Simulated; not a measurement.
The cluster C4⁺, 4 atoms. Hardware: 4 threads of Arm Neoverse V1 on a shared host.

Correlated methods freeze 4 core orbitals.

Question: How many basis functions does each of these runs have, and roughly what does it cost? ωB97X-V/def2-TZVP, charge 1 quartet, energy, from earlier orbitals; PBE0-D4/def2-SVP, charge 1 doublet, energy, from earlier orbitals; B3LYP-D4/6-31G, charge 1 quartet, energy; PBE-QIDH/def2-TZVP, charge 1 quartet, energy, from earlier orbitals; r2SCAN-D4/def2-TZVP, charge 1 doublet, relaxation, 8 steps; MP2/def2-TZVP, charge 1 quartet, energy, from earlier orbitals; PBE-QIDH/def2-TZVP, charge 1 doublet, energy, from earlier orbitals; RPA@PBE/def2-TZVP, charge 1 quartet, energy, from earlier orbitals; HF/6-31G, charge 1 doublet, energy; PBE with 10 % exact exchange/def2-TZVP, charge 1 doublet, energy, from earlier orbitals; PBE-D4/def2-TZVP, charge 0 singlet at the geometry of the charge 1 doublet, energy, from earlier orbitals; PBE with 5 % exact exchange/def2-TZVP, charge 1 doublet, energy, from earlier orbitals.

Answer: Other jobs shared the machine, so times can vary by a factor of up to 3. A dash marks memory too small to be measured apart from the calling script's.

```
                                                                                                      run  functions  fitting or Cholesky vectors  wall time  peak host memory (GiB)
                                                                       HF/6-31G, charge 1 doublet, energy         36                          508     0.15 s                       –
                                                                 B3LYP-D4/6-31G, charge 1 quartet, energy         36                          508     0.35 s                       –
PBE-D4/def2-TZVP, charge 0 singlet at the geometry of the charge 1 doublet, energy, from earlier orbitals        124                          720     0.55 s                       –
                                        PBE0-D4/def2-SVP, charge 1 doublet, energy, from earlier orbitals         56                          591      0.6 s                       –
                                           MP2/def2-TZVP, charge 1 quartet, energy, from earlier orbitals        124                          798     0.65 s                       –
                                       RPA@PBE/def2-TZVP, charge 1 quartet, energy, from earlier orbitals        124                          798      1.2 s                       –
                   PBE with 5 % exact exchange/def2-TZVP, charge 1 doublet, energy, from earlier orbitals        124                          720      1.3 s                       –
                  PBE with 10 % exact exchange/def2-TZVP, charge 1 doublet, energy, from earlier orbitals        124                          720      1.4 s                       –
                                      PBE-QIDH/def2-TZVP, charge 1 quartet, energy, from earlier orbitals        124                          798      1.6 s                       –
                                      PBE-QIDH/def2-TZVP, charge 1 doublet, energy, from earlier orbitals        124                          800      1.9 s                       –
                                       ωB97X-V/def2-TZVP, charge 1 quartet, energy, from earlier orbitals        124                          720      2.5 s                       –
                                               r2SCAN-D4/def2-TZVP, charge 1 doublet, relaxation, 8 steps        124                          720       12 s                       –
```
